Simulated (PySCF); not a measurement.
C₅H₈.
Bonds: C1–C2 (double), C2–C3 (double), C3–C4, C3–C5. Hydrogens: H6, H7 on C1; H8, H9, H10 on C4; H11, H12, H13 on C5.

The same species was optimised twice, with GFN2-xTB and with PBE0-D3(BJ)/def2-SVP (PySCF), and the same property calculations (PySCF, gas phase) were run on both structures.

```
    coordinate  GFN2-xTB  PBE0-D3(BJ)/def2-SVP  change
     C1–H7 (Å)     1.080                 1.096  +0.016
     C1–H6 (Å)     1.080                 1.096  +0.016
     C2=C3 (Å)     1.300                 1.314  +0.014
     C1=C2 (Å)     1.295                 1.309  +0.014
    C4–H10 (Å)     1.090                 1.103  +0.013
     C4–H9 (Å)     1.090                 1.103  +0.013
    C5–H11 (Å)     1.090                 1.103  +0.013
    C5–H13 (Å)     1.090                 1.103  +0.013
     C4–H8 (Å)     1.087                 1.098  +0.011
    C5–H12 (Å)     1.087                 1.098  +0.011
     C3–C4 (Å)     1.504                 1.505  +0.001
     C3–C5 (Å)     1.504                 1.504   0.000
 H9–C4–H10 (°)     108.0                 106.9    -1.1
H11–C5–H13 (°)     108.0                 106.9    -1.1
  C4–C3–C5 (°)     115.7                 116.7    +1.0
  H6–C1–H7 (°)     116.2                 117.1    +0.9
  C3–C4–H8 (°)     111.0                 111.9    +0.9
 C3–C5–H12 (°)     111.1                 111.9    +0.8
  C2–C3–C5 (°)     122.2                 121.6    -0.6
  C2–C1–H7 (°)     122.0                 121.5    -0.5
```

Rotational constants: A = 8426, B = 3649, C = 2676 MHz (GFN2-xTB) against A = 8298, B = 3607, C = 2644 MHz (PBE0-D3(BJ)/def2-SVP). Point groups within 0.08 Å: C2v and C2v.

On the GFN2-xTB structure: HOMO (eV) -6.91 [PBE0/pcSseg-1]; LUMO (eV) 0.68 [PBE0/pcSseg-1]; dipole (D) 0.63 [PBE0/pcSseg-1]; GIAO shielding of C1 (ppm) 110.9 [PBE0/pcSseg-1]; GIAO shielding of C2 (ppm) -32.1 [PBE0/pcSseg-1]; GIAO shielding of C3 (ppm) 86.8 [PBE0/pcSseg-1]; GIAO shielding of C4/C5 (mean) (ppm) 163.7 [PBE0/pcSseg-1].

Q: What do these properties become on the PBE0-D3(BJ)/def2-SVP structure?

A: 
```tsv
property	level	on GFN2-xTB	on PBE0-D3(BJ)/def2-SVP	change
HOMO (eV)	PBE0/pcSseg-1	-6.91	-6.87	+0.04
LUMO (eV)	PBE0/pcSseg-1	0.68	0.60	-0.08
dipole (D)	PBE0/pcSseg-1	0.63	0.63	0.00
energy, GFN2-xTB geometry as zero (kcal/mol)	PBE0/pcSseg-1	0.0	-0.3	-0.3
GIAO shielding of C1 (ppm)	PBE0/pcSseg-1	110.9	107.6	-3.3
GIAO shielding of C2 (ppm)	PBE0/pcSseg-1	-32.1	-37.5	-5.4
GIAO shielding of C3 (ppm)	PBE0/pcSseg-1	86.8	84.3	-2.5
GIAO shielding of C4/C5 (mean) (ppm)	PBE0/pcSseg-1	163.7	162.0	-1.7
```

The heavy atoms differ by 0.010 Å rms after alignment. Among all bonds C1–H6 and C1–H7 change most and about equally (+0.016 Å). Changes are differences of the printed values. Neither structure is proved a minimum here.

Wall times with 13 atoms in the input: PBE0/pcSseg-1 NMR shielding (2 runs), 9.5 to 11 s each; PBE0-D3(BJ)/def2-SVP geometry optimisation, 16 s. They ran on one thread (processor not recorded). This isn't a like-for-like benchmark.
